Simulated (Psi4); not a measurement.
**wB97M-V/cc-pVDZ run of C3H8O2 (2-methoxyethanol)**

What is the energy change on altering one bond length of C3H8O2 (2-methoxyethanol) at wB97M-V/cc-pVDZ? 

The calculation is run with Psi4 1.11.

## 1. Starting point

C3H8O2 has 13 atoms, charge 0, and is taken as a singlet. SMILES: `COCCO`. The shape is that of a PBE0-D4/def2-TZVP optimisation. This is one conformer, not always the lowest.

Bond lengths: C1–O2 1.401 Å, O2–C3 1.407 Å, C3–C4 1.507 Å, C4–O5 1.407 Å, C1–H6 1.099 Å, C1–H7 1.090 Å, C1–H8 1.099 Å, C3–H9 1.100 Å, C3–H10 1.101 Å, C4–H11 1.093 Å, C4–H12 1.099 Å, O5–H13 0.963 Å. Some angles: C1–O2–C3 112.9°, O2–C3–C4 107.4°, C3–C4–O5 111.7°, O2–C1–H6 111.4°, O2–C1–H7 107.7°, O2–C1–H8 111.4°, O2–C3–H9 110.1°, O2–C3–H10 110.7°, C4–C3–H9 110.0°, C4–C3–H10 110.5°.

## 2. A single-point energy at wB97M-V/cc-pVDZ

Contents of c3h8o2.in:

```
memory 2200 MB

molecule m {
  C
  O 1 1.400723
  C 2 1.40698 1 112.93899
  C 3 1.507237 2 107.37281 1 -174.64401
  O 4 1.406721 3 111.69311 2 60.91007
  H 1 1.098571 2 111.40839 3 -61.27275
  H 1 1.090161 6 108.87468 2 118.59572
  H 1 1.098541 7 109.01203 6 -118.05693
  H 3 1.100369 2 110.06793 1 -54.97301
  H 3 1.100942 9 108.26301 2 -121.15814
  H 4 1.092567 5 107.2715 3 -120.11406
  H 4 1.09923 11 107.97194 5 119.87191
  H 5 0.962668 4 106.41722 11 -170.80934
  symmetry c1
  no_reorient
  no_com
}

set {
  basis cc-pVDZ
  puream true
  e_convergence 1e-09
  d_convergence 1e-08
  scf_type pk
  dft_radial_points 99
  dft_spherical_points 590
}

energy("wb97m-v")
```

On the command line:

```console
$ psi4 c3h8o2.in c3h8o2.out -n 1
```

c3h8o2.out, shortened:

```text
[...]
  Running in c1 symmetry.
[...]
  Nuclear repulsion =  194.033853638609770
[...]
  Multiplicity = 1
[...]
  Nalpha       = 21
  Nbeta        = 21
[...]
    Number of basis functions: 110
[...]
   @RKS iter   1:  -269.27398264435607   -5.04046e-01   5.35459e-03 ADIIS/DIIS
[...]
   @RKS iter  12:  -269.44506499619411   -2.21689e-12   3.79398e-09 DIIS
[...]
    Orbital Energies [Eh]
    ---------------------
    Doubly Occupied:
       1A    -19.354298     2A    -19.328695     3A    -10.402318
       4A    -10.399777     5A    -10.394038     6A     -1.178176
       7A     -1.136198     8A     -0.876430     9A     -0.793415
      10A     -0.722484    11A     -0.619472    12A     -0.599133
      13A     -0.592470    14A     -0.555550    15A     -0.513297
      16A     -0.511635    17A     -0.477009    18A     -0.431069
      19A     -0.421126    20A     -0.364519    21A     -0.362678
[...]
  @RKS Final Energy:  -269.44506499619411
   => Energetics <=
    Nuclear Repulsion Energy =            194.0338536386097701
    One-Electron Energy =                -750.9021306744207322
    Two-Electron Energy =                 312.9580632628750436
    DFT Exchange-Correlation Energy =     -25.6998289457755185
    Empirical Dispersion Energy =           0.0000000000000000
    VV10 Nonlocal Energy =                  0.1649777225172892
    Total Energy =                       -269.4450649961941053
[...]
 Multipole Moments:
 ------------------------------------------------------------------------------------
     Multipole            Electronic (a.u.)      Nuclear  (a.u.)        Total (a.u.)
 ------------------------------------------------------------------------------------
 L = 1.  Multiply by 2.5417464519 to convert [e a0] to [Debye]
 Dipole X            :         -1.3027852            1.6719158            0.3691306
 Dipole Y            :          1.2995889           -1.4224938           -0.1229048
 Dipole Z            :          2.8291764           -3.5807761           -0.7515997
 Magnitude           :                                                    0.8463245
[...]
```

Wall time 6.4 min (1 thread of AMD EPYC 7B13 (Zen 3), shared host); peak memory 1.1 GiB.

## 3. The distorted shape, same level

Contents of calc.in:

```
memory 2.2 GB

molecule geom {
  C
  O 1 R2
  C 2 R3 1 A3
  C 3 R4 2 A4 1 D4
  O 4 R5 3 A5 2 D5
  H 1 R6 2 A6 3 D6
  H 1 R7 6 A7 2 D7
  H 1 R8 7 A8 6 D8
  H 3 R9 2 A9 1 D9
  H 3 R10 9 A10 2 D10
  H 4 R11 5 A11 3 D11
  H 4 R12 11 A12 5 D12
  H 5 R13 4 A13 11 D13

  R2 = 1.400723
  R3 = 1.40698
  A3 = 112.93899
  R4 = 1.507237
  A4 = 107.37281
  D4 = -174.64401
  R5 = 1.406721
  A5 = 111.69311
  D5 = 60.91007
  R6 = 1.098571
  A6 = 111.40839
  D6 = -61.27275
  R7 = 1.090161
  A7 = 108.87468
  D7 = 118.59572
  R8 = 1.098541
  A8 = 109.01203
  D8 = -118.05693
  R9 = 1.100369
  A9 = 110.06793
  D9 = -54.97301
  R10 = 1.100942
  A10 = 108.26301
  D10 = -121.15814
  R11 = 1.092567
  A11 = 107.2715
  D11 = -120.11406
  R12 = 1.09923
  A12 = 107.97194
  D12 = 119.87191
  R13 = 1.444
  A13 = 106.41722
  D13 = -170.80932
  symmetry c1
  no_reorient
  no_com
}

set puream true
set e_convergence 1e-09
set d_convergence 1e-08
set scf_type pk
set dft_radial_points 99
set dft_spherical_points 590

E, wfn = energy('wb97m-v/cc-pVDZ', return_wfn=True)
print_variables()
```

On the command line:

```console
$ psi4 -n 1 calc.in calc.out
```

calc.out, shortened:

```text
[...]
  Running in c1 symmetry.
[...]
  Nuclear repulsion =  192.298294919037119
[...]
  Multiplicity = 1
[...]
  Nalpha       = 21
  Nbeta        = 21
[...]
    Number of basis functions: 110
[...]
   @RKS iter   1:  -269.14794198187337   -6.34069e-01   5.65539e-03 ADIIS/DIIS
[...]
   @RKS iter  14:  -269.36188494594842   -1.29035e-11   5.74993e-09 DIIS
[...]
    Orbital Energies [Eh]
    ---------------------
    Doubly Occupied:
       1A    -19.357829     2A    -19.345945     3A    -10.404285
       4A    -10.399520     5A    -10.390872     6A     -1.178610
       7A     -1.091769     8A     -0.870014     9A     -0.787618
      10A     -0.708830    11A     -0.608862    12A     -0.597729
      13A     -0.577925    14A     -0.540795    15A     -0.506565
      16A     -0.496637    17A     -0.474292    18A     -0.432909
      19A     -0.397201    20A     -0.364839    21A     -0.350199
[...]
  @RKS Final Energy:  -269.36188494594842
   => Energetics <=
    Nuclear Repulsion Energy =            192.2982949190371187
    One-Electron Energy =                -747.6325238004430958
    Two-Electron Energy =                 311.3922291385688368
    DFT Exchange-Correlation Energy =     -25.5844225950138693
    Empirical Dispersion Energy =           0.0000000000000000
    VV10 Nonlocal Energy =                  0.1645373919026168
    Total Energy =                       -269.3618849459484181
[...]
 Multipole Moments:
 ------------------------------------------------------------------------------------
     Multipole            Electronic (a.u.)      Nuclear  (a.u.)        Total (a.u.)
 ------------------------------------------------------------------------------------
 L = 1.  Multiply by 2.5417464519 to convert [e a0] to [Debye]
 Dipole X            :         -1.2530223            1.6524363            0.3994140
 Dipole Y            :          1.0177109           -1.0858630           -0.0681521
 Dipole Z            :          2.9493322           -3.8020904           -0.8527582
 Magnitude           :                                                    0.9441254
[...]
```

Run time: 7.4 min. Hardware: 1 thread of AMD EPYC 7B13 (Zen 3), shared host; peak memory 1.1 GiB.

## 4. What came out

At wB97M-V/cc-pVDZ:

| quantity | value |
| --- | --- |
| first shape: total energy | -269.44506 Eh |
| first shape: dipole moment | 2.15 D |
| first shape: HOMO energy | -9.87 eV |
| first shape: LUMO energy | 3.66 eV |
| first shape: HOMO–LUMO gap | 13.53 eV |
| distorted shape: total energy | -269.36188 Eh |
| distorted shape: dipole moment | 2.40 D |
| distorted shape: HOMO energy | -9.53 eV |
| distorted shape: LUMO energy | 1.35 eV |
| distorted shape: HOMO–LUMO gap | 10.88 eV |
| energy change with the O5–H13 bond stretched from 0.963 to 1.444 Å | 2.263 eV |

**Reading.** With the O5–H13 bond stretched from 0.963 to 1.444 Å the energy rises by 2.26 eV (52 kcal/mol). The first shape isn't relaxed at this level, so the change isn't measured from a minimum.
